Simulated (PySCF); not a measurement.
# C4H6 (1-butyne) at CCSD(T)/cc-pVDZ

Aim: the energy change on altering one bond length of C4H6 (1-butyne) at CCSD(T)/cc-pVDZ, from 2 runs. Input form: a Python script.

Program for the calculation: PySCF 2.14.0.

2 further runs of the same task are left out: 2 set aside as unsound or not needed.

## 1. The molecule

C4H6 has 10 atoms, charge 0, and is taken as a singlet. As SMILES, `C#CCC`. The shape is that of a PBE0-D4/def2-TZVP optimisation.

Bond lengths: C1–C2 1.201 Å, C2–C3 1.453 Å, C3–C4 1.526 Å, C1–H5 1.064 Å, C3–H6 1.095 Å, C3–H7 1.095 Å, C4–H8 1.092 Å, C4–H9 1.091 Å, C4–H10 1.091 Å. Some angles: C1–C2–C3 178.8°, C2–C3–C4 112.8°, C2–C1–H5 179.7°, C2–C3–H6 108.8°, C2–C3–H7 108.8°, C4–C3–H6 110.0°, C4–C3–H7 110.0°, C3–C4–H8 110.4°, C3–C4–H9 110.8°, C3–C4–H10 110.8°.

## 2. The energy at CCSD(T)/cc-pVDZ

Input file run.py:

```python
# C#CCC
from pyscf import gto, cc

mol = gto.M(
    atom='''
C       -0.710750       1.680210      -1.381330
C       -0.058400       0.889370      -0.756470
C        0.705410      -0.079680       0.011620
C       -0.176980      -0.989860       0.861700
H       -1.283760       2.383410      -1.937480
H        1.308110      -0.680710      -0.677310
H        1.415170       0.455960       0.650710
H        0.435830      -1.700320       1.420050
H       -0.763300      -0.406590       1.573470
H       -0.871330      -1.551790       0.235040
''',
    basis='cc-pvdz',
    max_memory=1860,
    charge=0,
    verbose=3,
)

myscf = mol.RHF()
myscf.conv_tol = 1e-10
myscf.kernel()
if not myscf.converged:
    myscf = myscf.newton().run(myscf.mo_coeff, myscf.mo_occ)

mycc = cc.CCSD(myscf, frozen=4)
mycc.kernel()
e_t = mycc.ccsd_t()
energy = mycc.e_tot + e_t
print('E(%s) = %.9f' % ('CCSD(T)', energy))
```

Command:

```
$ OMP_NUM_THREADS=1 python run.py
```

Log:

```text
converged SCF energy = -154.911521120598
E(CCSD) = -155.4918560600446  E_corr = -0.5803349394462858
CCSD(T) correction = -0.0206073811572089
E(CCSD(T)) = -155.512463441
```

Run time: 41 s. Hardware: 1 thread of Arm Neoverse V1, shared host; peak memory 0.44 GiB.

## 3. The distorted shape

Input file calc.py:

```python
from pyscf import gto, cc

mol = gto.M(
    atom=[
    ('C', (-1.201024, 2.248608, -1.828034)),
    ('C', (-0.548674, 1.457768, -1.203174)),
    ('C', (0.215136, 0.488718, -0.435084)),
    ('C', (-0.667254, -0.421462, 0.414996)),
    ('H', (-1.774034, 2.951808, -2.384184)),
    ('H', (0.817836, -0.112312, -1.124014)),
    ('H', (0.924896, 1.024358, 0.204006)),
    ('H', (0.435830, -1.700320, 1.420050)),
    ('H', (-1.253574, 0.161808, 1.126766)),
    ('H', (-1.361604, -0.983392, -0.211664)),
],
    max_memory=1860,
    verbose=4,
    basis='cc-pvdz',
    charge=0,
)

mf = mol.RHF()
mf.conv_tol = 1e-10
mf.kernel()
if not mf.converged:
    mf = mf.newton().run(mf.mo_coeff, mf.mo_occ)

mycc = cc.CCSD(mf, frozen=4)
mycc.kernel()
e_t = mycc.ccsd_t()
e_final = mycc.e_tot + e_t
print(f'total energy: {e_final:.8f} hartree')
```

Command:

```
$ OMP_NUM_THREADS=1 python calc.py
```

Log:

```text
PySCF version 2.14.0

[INPUT] num. atoms = 10
[INPUT] num. electrons = 30
[INPUT] charge = 0
[INPUT] spin (= nelec alpha-beta = 2S) = 0
[INPUT] symmetry False subgroup None
[INPUT] Mole.unit = angstrom
[INPUT] Symbol           X                Y                Z      unit          X                Y                Z       unit  Magmom
[INPUT]  1 C     -1.201024000000   2.248608000000  -1.828034000000 AA   -2.269606429030   4.249253281506  -3.454483606393 Bohr   0.0
[INPUT]  2 C     -0.548674000000   1.457768000000  -1.203174000000 AA   -1.036843591670   2.754782273155  -2.273669340197 Bohr   0.0
[INPUT]  3 C      0.215136000000   0.488718000000  -0.435084000000 AA    0.406548119534   0.923543172145  -0.822189601180 Bohr   0.0
[INPUT]  4 C     -0.667254000000  -0.421462000000   0.414996000000 AA   -1.260927315521  -0.796447751911   0.784228782790 Bohr   0.0
[INPUT]  5 H     -1.774034000000   2.951808000000  -2.384184000000 AA   -3.352438395667   5.578108692300  -4.505454790570 Bohr   0.0
[INPUT]  6 H      0.817836000000  -0.112312000000  -1.124014000000 AA    1.545486054810  -0.212238920502  -2.124078620177 Bohr   0.0
[INPUT]  7 H      0.924896000000   1.024358000000   0.204006000000 AA    1.747800133706   1.935756073507   0.385515467768 Bohr   0.0
[INPUT]  8 H      0.435830000000  -1.700320000000   1.420050000000 AA    0.823599336869  -3.213139124120   2.683505583189 Bohr   0.0
[INPUT]  9 H     -1.253574000000   0.161808000000   1.126766000000 AA   -2.368911536876   0.305772804764   2.129279146472 Bohr   0.0
[INPUT] 10 H     -1.361604000000  -0.983392000000  -0.211664000000 AA   -2.573058650112  -1.858341553088  -0.399986990430 Bohr   0.0

nuclear repulsion = 101.001368565904
number of shells = 38
number of NR pGTOs = 146
number of NR cGTOs = 86
basis = cc-pvdz
ecp = {}

******** <class 'pyscf.scf.hf.RHF'> ********
method = RHF
initial guess = minao
damping factor = 0
level_shift factor = 0
DIIS = <class 'pyscf.scf.diis.CDIIS'>
diis_start_cycle = 1
diis_space = 8
diis_damp = 0
SCF conv_tol = 1e-10
SCF conv_tol_grad = None
SCF max_cycles = 50
direct_scf = True
direct_scf_tol = 1e-13
Set gradient conv threshold to 1e-05
Initial guess from minao.
init E= -155.230184005295
  HOMO = -0.263102692296641  LUMO = -0.0283188986528735  gap/eV = 6.38879
cycle= 1 E= -154.713393671133  delta_E= 0.517  |g|= 0.374  |ddm|= 2.86
  HOMO = -0.384520746572935  LUMO = 0.0394212292173339  gap/eV = 11.53605
cycle= 2 E= -154.760950013399  delta_E= -0.0476  |g|= 0.161  |ddm|= 0.595
  HOMO = -0.367552266814675  LUMO = 0.0747823636306064  gap/eV = 12.03654
cycle= 3 E= -154.768238593887  delta_E= -0.00729  |g|= 0.0745  |ddm|= 0.193
  HOMO = -0.371991863566579  LUMO = 0.0732405098349371  gap/eV = 12.11539
cycle= 4 E= -154.770031678352  delta_E= -0.00179  |g|= 0.0177  |ddm|= 0.112
  HOMO = -0.372036167530856  LUMO = 0.074001293507008  gap/eV = 12.13730
cycle= 5 E= -154.770120393288  delta_E= -8.87e-05  |g|= 0.00401  |ddm|= 0.0183
  HOMO = -0.371713636355015  LUMO = 0.0749223586448133  gap/eV = 12.15358
cycle= 6 E= -154.770130824584  delta_E= -1.04e-05  |g|= 0.00144  |ddm|= 0.00923
  HOMO = -0.371689566501492  LUMO = 0.0749760422363219  gap/eV = 12.15439
cycle= 7 E= -154.770131970251  delta_E= -1.15e-06  |g|= 0.000373  |ddm|= 0.00347
  HOMO = -0.37162457350911  LUMO = 0.0750643978276417  gap/eV = 12.15503
cycle= 8 E= -154.770132080012  delta_E= -1.1e-07  |g|= 0.000104  |ddm|= 0.00132
  HOMO = -0.371612717753495  LUMO = 0.0750757494144474  gap/eV = 12.15501
cycle= 9 E= -154.770132089815  delta_E= -9.8e-09  |g|= 3.81e-05  |ddm|= 0.000344
  HOMO = -0.371607745510699  LUMO = 0.0750777265099982  gap/eV = 12.15493
cycle= 10 E= -154.77013209176  delta_E= -1.95e-09  |g|= 2.01e-05  |ddm|= 0.000105
  HOMO = -0.37160755541171  LUMO = 0.0750779221398372  gap/eV = 12.15493
cycle= 11 E= -154.770132092484  delta_E= -7.24e-10  |g|= 8.5e-06  |ddm|= 6.44e-05
  HOMO = -0.371607169792391  LUMO = 0.0750781692667584  gap/eV = 12.15493
cycle= 12 E= -154.770132092615  delta_E= -1.31e-10  |g|= 2.15e-06  |ddm|= 3.33e-05
  HOMO = -0.371607370938434  LUMO = 0.0750780321173039  gap/eV = 12.15493
cycle= 13 E= -154.77013209262  delta_E= -5.57e-12  |g|= 9.25e-07  |ddm|= 7.09e-06
  HOMO = -0.371607280101939  LUMO = 0.075078192738752  gap/eV = 12.15493
Extra cycle  E= -154.770132092622  delta_E= -1.88e-12  |g|= 6.81e-07  |ddm|= 1.43e-06
converged SCF energy = -154.770132092622

******** <class 'pyscf.cc.ccsd.CCSD'> ********
CC2 = 0
CCSD nocc = 11, nmo = 82
frozen orbitals 4
max_cycle = 50
direct = 0
conv_tol = 1e-07
conv_tol_normt = 1e-05
diis_space = 6
diis_start_cycle = 0
diis_start_energy_diff = 1e+09
Init t2, MP2 energy = -155.320261798746  E_corr(MP2) -0.550129706123995
Init E_corr(CCSD) = -0.55012970612416
cycle = 1  E_corr(CCSD) = -0.572414839251838  dE = -0.0222851331  norm(t1,t2) = 0.0803539
cycle = 2  E_corr(CCSD) = -0.591842447944542  dE = -0.0194276087  norm(t1,t2) = 0.0359888
cycle = 3  E_corr(CCSD) = -0.5980830041814  dE = -0.00624055624  norm(t1,t2) = 0.0190887
cycle = 4  E_corr(CCSD) = -0.601370348272635  dE = -0.00328734409  norm(t1,t2) = 0.00689321
cycle = 5  E_corr(CCSD) = -0.60102481542369  dE = 0.000345532849  norm(t1,t2) = 0.00154769
cycle = 6  E_corr(CCSD) = -0.600894362703296  dE = 0.00013045272  norm(t1,t2) = 0.000681578
cycle = 7  E_corr(CCSD) = -0.600886121402441  dE = 8.24130085e-06  norm(t1,t2) = 0.000186048
cycle = 8  E_corr(CCSD) = -0.600901070098909  dE = -1.49486965e-05  norm(t1,t2) = 7.64998e-05
cycle = 9  E_corr(CCSD) = -0.600899700568714  dE = 1.3695302e-06  norm(t1,t2) = 2.89765e-05
cycle = 10  E_corr(CCSD) = -0.600900035391817  dE = -3.34823103e-07  norm(t1,t2) = 1.02234e-05
cycle = 11  E_corr(CCSD) = -0.6009001811053  dE = -1.45713483e-07  norm(t1,t2) = 4.66744e-06
cycle = 12  E_corr(CCSD) = -0.600900135920811  dE = 4.51844887e-08  norm(t1,t2) = 2.05867e-06
CCSD converged
E(CCSD) = -155.3710322285431  E_corr = -0.6009001359208112
CCSD(T) correction = -0.0246440726347076
total energy: -155.39567630 hartree
```

Run time: 32 s. Hardware: 1 thread of Arm Neoverse V1, shared host; peak memory 0.44 GiB.

## 4. Summary of results

At CCSD(T)/cc-pVDZ, 4 core orbitals frozen:

| quantity | value |
| --- | --- |
| first shape: total energy | -155.51246 Eh |
| first shape: dipole moment (Hartree–Fock density) | 0.72 D |
| first shape: HOMO energy (Hartree–Fock orbitals) | -10.32 eV |
| first shape: LUMO energy (Hartree–Fock orbitals) | 4.78 eV |
| first shape: HOMO–LUMO gap (Hartree–Fock orbitals) | 15.10 eV |
| first shape: correlation energy (4 core orbitals frozen) | -600.9 mEh |
| first shape: (T) correction | -20.61 mEh |
| first shape: T1 diagnostic | 0.010 |
| distorted shape: total energy | -155.39568 Eh |
| distorted shape: dipole moment (Hartree–Fock density) | 1.15 D |
| distorted shape: HOMO energy (Hartree–Fock orbitals) | -10.11 eV |
| distorted shape: LUMO energy (Hartree–Fock orbitals) | 2.04 eV |
| distorted shape: HOMO–LUMO gap (Hartree–Fock orbitals) | 12.15 eV |
| distorted shape: correlation energy (4 core orbitals frozen) | -625.5 mEh |
| distorted shape: (T) correction | -24.64 mEh |
| distorted shape: T1 diagnostic | 0.017 |
| energy change with the C4–H8 bond stretched from 1.092 to 1.965 Å | 3.178 eV |

**Reading.** With the C4–H8 bond stretched from 1.092 to 1.965 Å the energy rises by 3.18 eV (73 kcal/mol). The first shape isn't relaxed at this level, so the change isn't measured from a minimum. A restricted reference can't describe the breaking bond well at this length. The triples (first shape) make up 3.4 % of the correlation energy. Mulliken charges (distorted shape) of the mean-field density run from -0.34 on C1 to +0.13 on C2; they depend strongly on the basis. The triples (distorted shape) make up 3.9 % of the correlation energy.
